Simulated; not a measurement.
Species: ethyl(propyl)silane, C5H14Si (charge 0, singlet). 
Structure (B3LYP-D3(BJ)/def2-TZVP minimum search):
```xyz
20

C      3.0368    -0.2515     0.6030
C      1.6762     0.3668     0.2902
C      0.8313    -0.4876    -0.6627
Si    -0.8416     0.2603    -1.0943
C     -1.8656     0.5978     0.4500
C     -2.0955    -0.6428     1.3223
H      2.9209    -1.2336     1.0679
H      3.6157     0.3757     1.2842
H      3.6228    -0.3859    -0.3093
H      1.8211     1.3618    -0.1424
H      1.1294     0.5231     1.2252
H      0.6695    -1.4793    -0.2261
H      1.3824    -0.6599    -1.5936
H     -0.6379     1.5328    -1.8375
H     -1.5837    -0.6756    -1.9812
H     -2.8249     1.0220     0.1383
H     -1.3689     1.3800     1.0323
H     -2.7107    -0.4133     2.1949
H     -1.1522    -1.0543     1.6877
H     -2.6002    -1.4340     0.7633
```
Charge 0, spin multiplicity 1.


Property: enthalpy of formation at 298 K (from the atomisation energy, B3LYP-D3(BJ)/def2-TZVP harmonic zero-point and thermal terms from the program, and the atoms' enthalpies of formation in the G2/97 table, which holds older values for B and Si; no spin-orbit terms, and no core term in the frozen-core levels), in eV. Valence correlation only, unless marked. Open shells are spin-unrestricted. Spin-orbit coupling is left out. No relativistic terms. The coupled-cluster limit lacks core correlation, which all-electron functionals hold. CBS(X,Y): correlation extrapolated as X^-3; Hartree-Fock from the larger set. The bracket is a focal-point correction in the basis named.

```tsv
level	program	enthalpy of formation at 298 K (eV)
SVWN5/def2-TZVPD	unnamed code	-10.77
r2SCAN-D3(BJ)/def2-TZVPD	unnamed code + dftd3	-1.35
r2SCANh/def2-TZVPD	unnamed code	-1.00
HSE06/def2-TZVPD	unnamed code	-1.23
LC-wPBE-D4/def2-TZVPD	unnamed code + dftd4	-1.48
wB97X/def2-TZVPD	unnamed code	-1.28
B2GP-PLYP-D3(BJ)/def2-TZVPD	unnamed code + dftd3	-0.39
SCS-MP2/6-31G	unnamed code	9.48
CCSD(T)/cc-pV(D+d)Z	unnamed code	3.84
RI-MP2/CBS(aug-cc-pV(T+d)Z,aug-cc-pV(Q+d)Z)+[CCSD(T)-MP2]/aug-cc-pV(T+d)Z	unnamed code	-1.36
```
